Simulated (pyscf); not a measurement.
**Addition across a multiple bond or ene-type step: `[CH3][AlH2]` + `[CH2]=[CH][CH3]` → `[CH3][CH2][CH2][AlH][CH3]`**

Gas phase, singlet surface, charge 0. Bonds broken: Al5–H15. Bonds formed: C2–H15, C4–Al5. Optimised with ωB97X-D3(BJ)/def2-SVP in PySCF.

Transition state (Å):

```xyz
16

C      0.7464    -0.5632    -1.7578
C     -0.6622     1.1523     1.1976
C     -1.2219     0.8603     2.5657
C     -1.4802     1.1507     0.0553
Al    -0.4198    -0.6796    -0.1809
H      0.1664    -0.5954    -2.6958
H      1.3259     0.3760    -1.7602
H      1.4714    -1.3938    -1.7925
H      0.2534     1.7530     1.1712
H     -1.9571     0.0432     2.5215
H     -1.7418     1.7661     2.9205
H     -0.4363     0.5952     3.2861
H     -2.5386     0.8951     0.1698
H     -1.2060     1.7778    -0.7983
H      0.3960    -0.2513     1.2036
H     -1.4409    -1.8367     0.2051
```

One imaginary mode, 730i cm⁻¹; descent along it reached the two sides named, in the forms told below.

```json
[
 {"bond": "Al5–H15", "change": "breaks", "reactant side (Å)": "1.600", "saddle": "1.663", "product side": "3.2"},
 {"bond": "C2–H15", "change": "forms", "reactant side (Å)": "2.8", "saddle": "1.758", "product side": "1.105"},
 {"bond": "C4–Al5", "change": "forms", "reactant side (Å)": "2.542", "saddle": "2.128", "product side": "1.971"}
]
```

Electronic energies relative to the separated reactants (kcal/mol):

| level | barrier | reaction energy | reverse barrier |
|---|---|---|---|
| ωB97X-D3(BJ)/def2-TZVP | -2.7 | -32.9 | 30.2 |
| PBE/def2-TZVP | -4.3 | -28.8 | 24.5 |
| r²SCAN/def2-TZVP | -6.1 | -30.7 | 24.6 |
| B3LYP-D3(BJ)/def2-TZVP | -0.1 | -27.8 | 27.7 |
| PBE0-D3(BJ)/def2-TZVP | -5.7 | -33.2 | 27.6 |
| M06-2X/def2-TZVP | -2.9 | -32.0 | 29.1 |
| ωB97M-D3(BJ)/def2-TZVP | -0.2 | -29.9 | 29.7 |
| HF/def2-TZVP | 15.5 | -20.9 | 36.4 |

With ωB97M-D3(BJ)/def2-TZVP energies and thermal terms (ideal gas, 1 atm, RRHO with modes under 100 cm⁻¹ raised to 100, one conformer, R ln 2 for rigid chiral ones), in kcal/mol:

```tsv
T (K)	ΔH‡	ΔG‡	ΔH	ΔG
298	0.9	13.9	-25.8	-14.0
600	1.1	27.0	-25.4	-2.1
900	1.7	39.8	-24.7	+9.4
1200	2.2	52.5	-23.8	+20.6
```

On the reactant side the descent ends in a bound adduct, 15.2 kcal/mol under the separated species and 12.5 kcal/mol under the saddle at ωB97X-D3(BJ)/def2-TZVP. At all the density functionals shown, though barely at B3LYP-D3(BJ) and ωB97M-D3(BJ), the saddle lies under the separated reactants, which points to a path from their complex (located at ωB97X-D3(BJ) alone). At the saddle there is also a short Al–C contact that neither side keeps. H₃C–CH₂–CH₂–AlH–CH₃ lies 9.8 kcal/mol over its isomer H₃C–CH₂–Al(CH₃)–CH₃, and others may lie lower still (electronic energy, ωB97M-D3(BJ)). One saddle was located; it need not be the lowest between these sides.
